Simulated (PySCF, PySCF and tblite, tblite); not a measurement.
# C₃H₇NO: a path driven as rotation about a bond, and NMR exchange

Aim: the barrier and rate of rotation about a bond in C₃H₇NO (`CNC(C)=O`), and what it does to NMR lines.

Programs: PySCF 2.14.0 with density-fitted response routines of our own, and tblite 0.8.0. All values are computed, except where a source is named. Atoms count from 0 throughout.

## (1) The starting structure

12 atoms, charge 0, multiplicity 1; geometry from: force field or distance geometry start.

Bonds of the start (Å): C0–H5 1.09, C0–H6 1.09, C0–H7 1.09, C0–N1 1.46, C2–C3 1.52, C2–O4 1.23, C3–H10 1.09, C3–H11 1.10, C3–H9 1.08, N1–C2 1.38, N1–H8 1.00.

## (2) GFN2-xTB relaxation, start minimum

The job: settings as JSON, then the geometry in Å.

```
{"job": {"xc": "GFN2-xTB", "basis": "xTB", "kind": "relax"}, "charge": 0, "multiplicity": 1}
C      1.898500     0.018900    -0.009600
N      0.502400     0.174500    -0.396800
C     -0.492800    -0.089600     0.516700
C     -1.886700     0.021800    -0.078500
O     -0.311600    -0.386200     1.694700
H      2.502900     0.555800    -0.736200
H      2.056600     0.428800     0.989900
H      2.149300    -1.037000    -0.015100
H      0.287800     0.200000    -1.371500
H     -1.885400     0.534400    -1.027000
H     -2.527500     0.573000     0.616800
H     -2.292400    -0.995100    -0.209500
```

Run with:

```
> OMP_NUM_THREADS=1 python ens_run.py task.json out
```

The driver reads the study from task.json and runs its stages one after another.

The log of the run:

```text
step      E/eV     max force
  0    -462.11399    1.662
  1    -462.14841    1.179
  2    -462.16307    0.467
  3    -462.16979    0.288
  4    -462.17227    0.111
  5    -462.17381    0.095
  6    -462.17508    0.140
  7    -462.17610    0.121
  8    -462.17692    0.097
  9    -462.17779    0.103
 10    -462.17874    0.113
 11    -462.17977    0.093
 12    -462.18084    0.096
 13    -462.18188    0.108
 14    -462.18269    0.073
 15    -462.18322    0.059
 16    -462.18364    0.049
 17    -462.18407    0.055
 18    -462.18454    0.068
 19    -462.18503    0.063
 20    -462.18555    0.069
 21    -462.18617    0.066
 22    -462.18710    0.088
 23    -462.18866    0.118
 24    -462.19111    0.145
 25    -462.19384    0.184
 26    -462.19702    0.191
 27    -462.20065    0.200
 28    -462.20312    0.182
 29    -462.20662    0.170
 30    -462.20935    0.201
 31    -462.21154    0.164
 32    -462.21313    0.126
 33    -462.21437    0.077
 34    -462.21505    0.073
 35    -462.21575    0.079
 36    -462.21668    0.084
 37    -462.21771    0.080
 38    -462.21830    0.049
 39    -462.21869    0.054
 40    -462.21899    0.058
 41    -462.21941    0.047
 42    -462.21966    0.050
 43    -462.21987    0.036
 44    -462.22003    0.048
 45    -462.22021    0.054
 46    -462.22036    0.037
 47    -462.22048    0.024
 48    -462.22056    0.027
 49    -462.22059    0.019
 50    -462.22062    0.010
 51    -462.22064    0.012
 52    -462.22066    0.016
 53    -462.22069    0.024
 54    -462.22072    0.024
 55    -462.22075    0.017
 56    -462.22077    0.014
 57    -462.22079    0.018
 58    -462.22081    0.024
 59    -462.22084    0.025
 60    -462.22088    0.019
 61    -462.22091    0.021
 62    -462.22096    0.022
 63    -462.22103    0.022
 64    -462.22114    0.028
 65    -462.22129    0.034
 66    -462.22143    0.034
 67    -462.22152    0.044
 68    -462.22162    0.039
 69    -462.22181    0.040
 70    -462.22206    0.037
 71    -462.22231    0.051
 72    -462.22257    0.049
 73    -462.22284    0.034
 74    -462.22308    0.040
 75    -462.22312    0.083
 76    -462.22303    0.070
 77    -462.22343    0.038
 78    -462.22352    0.035
 79    -462.22369    0.031
 80    -462.22382    0.029
 81    -462.22389    0.021
 82    -462.22392    0.018
 83    -462.22396    0.012
 84    -462.22399    0.011
 85    -462.22400    0.006
 86    -462.22401    0.004
 87    -462.22401    0.004
 88    -462.22401    0.003
 89    -462.22401    0.002
```

Gain 0.110 eV; displacement 0.35 Å root mean square.

## (3) Relaxed scan, rotation

The job: settings as JSON, then the geometry in Å.

```
{"job": {"xc": "GFN2-xTB", "basis": "xTB", "coordinate": [["t", [3, 2, 1, 0], 0.25], ["t", [3, 2, 1, 8], 0.25], ["t", [4, 2, 1, 0], 0.25], ["t", [4, 2, 1, 8], 0.25]], "kind": "drive"}, "charge": 0, "multiplicity": 1}
C      1.887308    -0.066249    -0.028730
N      0.489371    -0.073004    -0.382216
C     -0.497422     0.101923     0.529142
C     -1.887709     0.049935    -0.072886
O     -0.280284     0.280689     1.707122
H      2.416469     0.734521    -0.549399
H      1.947155     0.100873     1.045486
H      2.354724    -1.022499    -0.272817
H      0.251686    -0.218040    -1.350053
H     -2.000354     0.826587    -0.826234
H     -2.621575     0.203325     0.712393
H     -2.058170    -0.918749    -0.537834
```

The log of the run:

```text
point  coordinate     E/eV
  0     14.300     -462.17555
  1     28.600     -462.04051
  2     43.300     -461.84617
  3     58.500     -461.63969
  4     74.100     -461.47919
  5     90.100     -461.50378
  6    105.900     -461.54974
  7    121.500     -461.68304
  8    136.600     -461.85638
  9    151.200     -462.00548
 10    165.800     -462.14987
 11    180.100     -462.18431
```

The highest point is number 4, 16.1 kcal/mol above the first.

## (4) Nudged elastic band, leg 1

The job, as its differences from that of step 3:

```diff
@@ -1,2 +1,2 @@
-{"job": {"xc": "GFN2-xTB", "basis": "xTB", "coordinate": [["t", [3, 2, 1, 0], 0.25], ["t", [3, 2, 1, 8], 0.25], ["t", [4, 2, 1, 0], 0.25], ["t", [4, 2, 1, 8], 0.25]], "kind": "drive"}, "charge": 0, "multiplicity": 1}
+{"job": {"xc": "GFN2-xTB", "basis": "xTB", "kind": "neb"}, "charge": 0, "multiplicity": 1}
 C      1.887308    -0.066249    -0.028730
```

The log of the run:

```text
image   E - E0 / eV
  0       0.0000
  1       0.2684
  2       0.7838
  3       0.5957
  4       0.2391
  5       0.0529
  6       0.0277
```

The highest point is number 2, 18.1 kcal/mol above the first.

## (5) Saddle search, leg 1

The job: settings as JSON, then the geometry in Å.

```
{"job": {"xc": "GFN2-xTB", "basis": "xTB", "kind": "saddle"}, "charge": 0, "multiplicity": 1}
C      1.717543    -0.299192    -0.067940
N      0.491600     0.296811    -0.608788
C     -0.527751     0.479834     0.385852
C     -1.804588    -0.208041     0.006248
O     -0.351878     1.079763     1.410614
H      2.604572     0.219969    -0.421934
H      1.722342    -0.287776     1.024551
H      1.761442    -1.336537    -0.407026
H      0.699836     1.201389    -1.019665
H     -2.215592     0.252623    -0.888375
H     -2.523180    -0.155052     0.818882
H     -1.574345    -1.243792    -0.232419
```

The log of the run:

```text
step      E/eV     max force
  0    -461.44020   0.0712
  1    -461.44840   0.1213
  2    -461.46030   0.2574
  3    -461.45214   0.0709
  4    -461.46096   0.0786
  5    -461.46993   0.0935
  6    -461.47898   0.0814
  7    -461.48831   0.1780
  8    -461.48321   0.0514
  9    -461.48854   0.0643
 10    -461.49324   0.0721
 11    -461.49738   0.0508
 12    -461.50189   0.1038
 13    -461.49944   0.0324
 14    -461.50185   0.0381
 15    -461.50379   0.0432
 16    -461.50566   0.0252
 17    -461.50695   0.0657
 18    -461.50636   0.0128
 19    -461.50704   0.0212
 20    -461.50732   0.0237
 21    -461.50734   0.0000
lowest wavenumbers (cm-1): -182.2 107.0 190.2 241.1 371.2 497.3
```

Point group C1; 1 imaginary mode, 182i cm⁻¹, carried by C0, N1, O4, C3. Steps downhill from it reached both ends.

## (6) Saddle search, other pyramid

The job: settings as JSON, then the geometry in Å.

```
{"job": {"xc": "GFN2-xTB", "basis": "xTB", "kind": "saddle"}, "charge": 0, "multiplicity": 1}
C      0.095223     1.125000    -1.767668
N      0.501986     0.426532    -0.550322
C     -0.541220     0.426854     0.441139
C     -1.781909    -0.245248    -0.063808
O     -0.411851     0.903127     1.534725
H      0.895861     1.038772    -2.499058
H     -0.834216     0.736009    -2.199858
H     -0.046577     2.178016    -1.525008
H      0.702486    -0.541976    -0.793272
H     -2.116330     0.262848    -0.965079
H     -2.562873    -0.233680     0.690733
H     -1.536140    -1.268618    -0.338151
```

The log of the run:

```text
step      E/eV     max force
  0    -461.23398   0.6014
  1    -461.31250   0.3056
  2    -461.34115   0.2300
  3    -461.35296   0.2095
  4    -461.35762   0.1585
  5    -461.36030   0.0837
  6    -461.36114   0.0945
  7    -461.36155   0.0041
  8    -461.35902   0.1900
  9    -461.36168   0.0106
 10    -461.36183   0.0440
 11    -461.36182   0.0041
lowest wavenumbers (cm-1): -197.9 92.0 208.0 250.8 409.7 519.7
```

Point group C1; 1 imaginary mode, 198i cm⁻¹, carried by C0, N1, O4, H8. Steps downhill from it reached both ends.

## (7) Shieldings, start: PBE0/pcSseg-1

The job: settings as JSON, then the geometry in Å.

```
{"job": {"kind": "nmr", "xc": "PBE0", "basis": "pcSseg-1", "pop": false}, "charge": 0, "multiplicity": 1}
C      1.887308    -0.066249    -0.028730
N      0.489371    -0.073004    -0.382216
C     -0.497422     0.101923     0.529142
C     -1.887709     0.049935    -0.072886
O     -0.280284     0.280689     1.707122
H      2.416469     0.734521    -0.549399
H      1.947155     0.100873     1.045486
H      2.354724    -1.022499    -0.272817
H      0.251686    -0.218040    -1.350053
H     -2.000354     0.826587    -0.826234
H     -2.621575     0.203325     0.712393
H     -2.058170    -0.918749    -0.537834
```

The log of the run:

```text
coarse grid: 9752 points
cycle   1  E = -248.0380729090  dE =  6.860e-01  |g| = 8.247e-01  |ddm| = 2.900e+00
cycle   2  E = -247.5752808799  dE =  4.628e-01  |g| = 1.731e+00  |ddm| = 2.455e+00
cycle   3  E = -248.1683312148  dE = -5.931e-01  |g| = 1.807e-01  |ddm| = 1.911e+00
cycle   4  E = -248.1747468826  dE = -6.416e-03  |g| = 7.281e-02  |ddm| = 1.677e-01
cycle   5  E = -248.1757761841  dE = -1.029e-03  |g| = 1.893e-02  |ddm| = 4.864e-02
cycle   6  E = -248.1758497717  dE = -7.359e-05  |g| = 4.718e-03  |ddm| = 1.438e-02
cycle   7  E = -248.1758543462  dE = -4.574e-06  |g| = 8.899e-04  |ddm| = 3.716e-03
final grid: 93432 points
cycle   8  E = -248.2129984467  dE = -1.565e-05  |g| = 1.193e-02  |ddm| = 2.212e-02
cycle   9  E = -248.2129284665  dE =  6.998e-05  |g| = 2.262e-02  |ddm| = 2.306e-02
cycle  10  E = -248.2130258944  dE = -9.743e-05  |g| = 2.146e-03  |ddm| = 1.681e-02
cycle  11  E = -248.2130268809  dE = -9.866e-07  |g| = 1.246e-04  |ddm| = 1.649e-03
cycle  12  E = -248.2130268846  dE = -3.653e-09  |g| = 4.978e-05  |ddm| = 1.902e-04
cycle  13  E = -248.2130268851  dE = -5.318e-10  |g| = 1.490e-05  |ddm| = 5.409e-05
converged SCF energy = -248.2130268851

GIAO shielding tensors (ppm)
atom      isotropic    diamagn.    paramagn.     s11        s22        s33       span
  0 C      160.569     244.549     -83.980    131.891    162.536    187.280     55.390
  1 N      149.340     329.063    -179.722     55.534    163.331    229.155    173.621
  2 C       18.605     246.868    -228.262    -72.618     31.346     97.088    169.706
  3 C      162.858     250.673     -87.815    135.645    157.804    195.124     59.479
  4 O      -81.819     401.590    -483.409   -407.547   -182.831    344.922    752.469
  5 H       29.286      28.690       0.596     23.820     27.574     36.463     12.642
  6 H       27.303      29.424      -2.121     23.110     27.616     31.183      8.073
  7 H       29.286      28.699       0.587     23.811     27.579     36.467     12.656
  8 H       27.465      35.911      -8.447     20.728     30.261     31.405     10.678
  9 H       29.841      29.930      -0.090     26.184     29.137     34.201      8.017
 10 H       29.954      28.643       1.311     26.050     28.334     35.477      9.426
 11 H       29.830      29.914      -0.084     26.187     29.105     34.197      8.010
```

It took 6.7 s on 1 thread of Arm Neoverse V2, shared host; peak memory 0.54 GiB.

Key values: HOMO -7.23 eV, LUMO 1.04 eV; dipole 3.88 D.

## (8) Shieldings, saddle of leg 1: PBE0/pcSseg-1

The job: settings as JSON, then the geometry in Å.

```
{"job": {"kind": "nmr", "xc": "PBE0", "basis": "pcSseg-1", "pop": false}, "charge": 0, "multiplicity": 1}
C      1.696855    -0.272180    -0.081991
N      0.501986     0.426532    -0.550322
C     -0.541220     0.426854     0.441139
C     -1.781909    -0.245248    -0.063808
O     -0.411851     0.903127     1.534725
H      2.468025    -0.186438    -0.844444
H      2.081369     0.116980     0.868095
H      1.446959    -1.325075     0.047616
H      0.755128     1.394899    -0.738512
H     -2.116330     0.262848    -0.965079
H     -2.562873    -0.233680     0.690733
H     -1.536140    -1.268618    -0.338151
```

The log of the run:

```text
coarse grid: 9752 points
cycle   1  E = -248.0151278124  dE =  6.151e-01  |g| = 8.029e-01  |ddm| = 2.898e+00
cycle   2  E = -247.6744525973  dE =  3.407e-01  |g| = 1.569e+00  |ddm| = 1.775e+00
cycle   3  E = -248.1369523667  dE = -4.625e-01  |g| = 1.792e-01  |ddm| = 1.332e+00
cycle   4  E = -248.1436077771  dE = -6.655e-03  |g| = 5.784e-02  |ddm| = 1.779e-01
cycle   5  E = -248.1442491020  dE = -6.413e-04  |g| = 1.452e-02  |ddm| = 4.392e-02
cycle   6  E = -248.1442894172  dE = -4.032e-05  |g| = 4.106e-03  |ddm| = 1.084e-02
cycle   7  E = -248.1442927375  dE = -3.320e-06  |g| = 9.524e-04  |ddm| = 3.408e-03
final grid: 93432 points
cycle   8  E = -248.1823509756  dE = -5.357e-06  |g| = 1.327e-02  |ddm| = 1.941e-02
cycle   9  E = -248.1822618576  dE =  8.912e-05  |g| = 2.557e-02  |ddm| = 2.482e-02
cycle  10  E = -248.1823847177  dE = -1.229e-04  |g| = 2.164e-03  |ddm| = 1.730e-02
cycle  11  E = -248.1823857102  dE = -9.925e-07  |g| = 1.442e-04  |ddm| = 1.418e-03
cycle  12  E = -248.1823857144  dE = -4.164e-09  |g| = 5.758e-05  |ddm| = 1.982e-04
cycle  13  E = -248.1823857152  dE = -7.495e-10  |g| = 1.267e-05  |ddm| = 5.935e-05
converged SCF energy = -248.1823857152

GIAO shielding tensors (ppm)
atom      isotropic    diamagn.    paramagn.     s11        s22        s33       span
  0 C      151.810     245.324     -93.514    125.792    145.751    183.886     58.094
  1 N      185.546     324.253    -138.707    137.130    167.748    251.760    114.631
  2 C      -15.740     248.458    -264.198   -119.254    -10.215     82.249    201.503
  3 C      155.053     249.719     -94.666    133.300    140.791    191.069     57.769
  4 O     -287.206     401.680    -688.886   -738.884   -434.419    311.684   1050.568
  5 H       29.150      28.909       0.242     25.379     27.071     35.000      9.621
  6 H       28.744      29.577      -0.833     24.069     27.384     34.778     10.709
  7 H       29.388      30.121      -0.733     24.941     28.256     34.967     10.026
  8 H       30.767      33.528      -2.760     24.341     29.421     38.540     14.198
  9 H       29.236      29.004       0.233     26.078     28.740     32.891      6.813
 10 H       29.822      28.796       1.026     26.035     27.975     35.456      9.421
 11 H       29.144      29.777      -0.633     26.186     28.993     32.253      6.067
```

Run time: 6.7 s. Hardware: 1 thread of Arm Neoverse V2, shared host; peak memory 0.55 GiB.

Key values: HOMO -6.97 eV, LUMO -0.45 eV; dipole 1.81 D.

## (9) Shieldings, end: PBE0/pcSseg-1

The job: settings as JSON, then the geometry in Å.

```
{"job": {"kind": "nmr", "xc": "PBE0", "basis": "pcSseg-1", "pop": false}, "charge": 0, "multiplicity": 1}
C      1.398704    -0.387736    -0.399652
N      0.663498     0.787362    -0.006678
C     -0.649051     0.853745     0.321485
C     -1.414655    -0.444125     0.215304
O     -1.150632     1.902629     0.668208
H      2.406070    -0.097610    -0.687742
H      1.467152    -1.109876     0.419705
H      0.923913    -0.878256    -1.252186
H      1.171429     1.653892     0.089811
H     -1.407440    -0.801060    -0.812286
H     -2.440399    -0.272631     0.527554
H     -0.963545    -1.202586     0.850940
```

The log of the run:

```text
coarse grid: 9752 points
cycle   1  E = -248.0323641129  dE =  6.916e-01  |g| = 8.274e-01  |ddm| = 2.907e+00
cycle   2  E = -247.5689211721  dE =  4.634e-01  |g| = 1.733e+00  |ddm| = 2.546e+00
cycle   3  E = -248.1626585655  dE = -5.937e-01  |g| = 1.894e-01  |ddm| = 1.989e+00
cycle   4  E = -248.1697985378  dE = -7.140e-03  |g| = 7.309e-02  |ddm| = 1.754e-01
cycle   5  E = -248.1708454315  dE = -1.047e-03  |g| = 1.837e-02  |ddm| = 4.928e-02
cycle   6  E = -248.1709148359  dE = -6.940e-05  |g| = 4.920e-03  |ddm| = 1.428e-02
cycle   7  E = -248.1709197416  dE = -4.906e-06  |g| = 9.311e-04  |ddm| = 3.797e-03
final grid: 93432 points
cycle   8  E = -248.2089022646  dE = -1.294e-05  |g| = 1.308e-02  |ddm| = 2.288e-02
cycle   9  E = -248.2088114039  dE =  9.086e-05  |g| = 2.546e-02  |ddm| = 2.648e-02
cycle  10  E = -248.2089354465  dE = -1.240e-04  |g| = 2.134e-03  |ddm| = 1.914e-02
cycle  11  E = -248.2089364092  dE = -9.627e-07  |g| = 1.742e-04  |ddm| = 1.553e-03
cycle  12  E = -248.2089364160  dE = -6.811e-09  |g| = 5.567e-05  |ddm| = 2.232e-04
cycle  13  E = -248.2089364166  dE = -6.347e-10  |g| = 1.993e-05  |ddm| = 6.864e-05
converged SCF energy = -248.2089364166

GIAO shielding tensors (ppm)
atom      isotropic    diamagn.    paramagn.     s11        s22        s33       span
  0 C      155.680     245.609     -89.928    137.012    146.423    183.606     46.594
  1 N      152.928     327.825    -174.897     51.407    149.267    258.109    206.702
  2 C       15.220     245.229    -230.009    -72.936     24.758     93.838    166.774
  3 C      165.326     252.224     -86.898    149.459    158.434    188.084     38.624
  4 O     -103.329     398.866    -502.195   -385.308   -204.198    279.520    664.828
  5 H       28.924      28.599       0.325     24.709     27.124     34.939     10.230
  6 H       28.715      29.889      -1.174     24.580     26.921     34.645     10.065
  7 H       28.763      30.194      -1.431     24.890     27.420     33.978      9.087
  8 H       27.472      33.638      -6.166     21.675     25.844     34.895     13.220
  9 H       29.787      30.705      -0.918     26.078     29.246     34.038      7.960
 10 H       29.819      28.860       0.959     25.998     28.106     35.352      9.354
 11 H       29.852      30.928      -1.076     26.082     29.529     33.946      7.864
```

It took 6.6 s on 1 thread of Arm Neoverse V2, shared host; peak memory 0.55 GiB.

In short: HOMO -7.11 eV, LUMO 1.07 eV; dipole 4.21 D.

## (10) Single-point energy: PBE0/pcSseg-1

The job: settings as JSON, then the geometry in Å.

```
{"job": {"kind": "sp", "xc": "PBE0", "basis": "pcSseg-1", "pop": false}, "charge": 0, "multiplicity": 1}
C      0.172577     1.104145    -1.818135
N      0.485599     0.425372    -0.571320
C     -0.571331     0.433585     0.395226
C     -1.859775    -0.256163    -0.004906
O     -0.422361     0.972720     1.452414
H      1.078699     1.141350    -2.420412
H     -0.621426     0.624209    -2.406615
H     -0.128730     2.124517    -1.585433
H      0.772148    -0.531548    -0.756327
H     -2.418603     0.403545    -0.667304
H     -2.461274    -0.447367     0.879091
H     -1.661084    -1.186732    -0.531907
```

The log of the run:

```text
coarse grid: 9752 points
cycle   1  E = -248.0003424910  dE =  6.326e-01  |g| = 8.207e-01  |ddm| = 2.894e+00
cycle   2  E = -247.6268620089  dE =  3.735e-01  |g| = 1.626e+00  |ddm| = 1.973e+00
cycle   3  E = -248.1309665887  dE = -5.041e-01  |g| = 1.697e-01  |ddm| = 1.488e+00
cycle   4  E = -248.1368352441  dE = -5.869e-03  |g| = 6.149e-02  |ddm| = 1.704e-01
cycle   5  E = -248.1375747207  dE = -7.395e-04  |g| = 1.425e-02  |ddm| = 4.814e-02
cycle   6  E = -248.1376125016  dE = -3.778e-05  |g| = 4.652e-03  |ddm| = 1.151e-02
cycle   7  E = -248.1376166658  dE = -4.164e-06  |g| = 1.076e-03  |ddm| = 3.737e-03
final grid: 93432 points
cycle   8  E = -248.1762570377  dE = -9.480e-06  |g| = 1.335e-02  |ddm| = 2.059e-02
cycle   9  E = -248.1761684429  dE =  8.859e-05  |g| = 2.554e-02  |ddm| = 2.504e-02
cycle  10  E = -248.1762912045  dE = -1.228e-04  |g| = 2.231e-03  |ddm| = 1.744e-02
cycle  11  E = -248.1762922442  dE = -1.040e-06  |g| = 1.615e-04  |ddm| = 1.514e-03
cycle  12  E = -248.1762922494  dE = -5.124e-09  |g| = 6.516e-05  |ddm| = 2.090e-04
cycle  13  E = -248.1762922503  dE = -8.969e-10  |g| = 1.808e-05  |ddm| = 6.618e-05
converged SCF energy = -248.1762922503
```

It took 3.6 s on 1 thread of Arm Neoverse V2, shared host; peak memory 0.54 GiB.

In short: HOMO -6.97 eV, LUMO -0.41 eV; dipole 3.88 D.

[end of part 1 of 3]
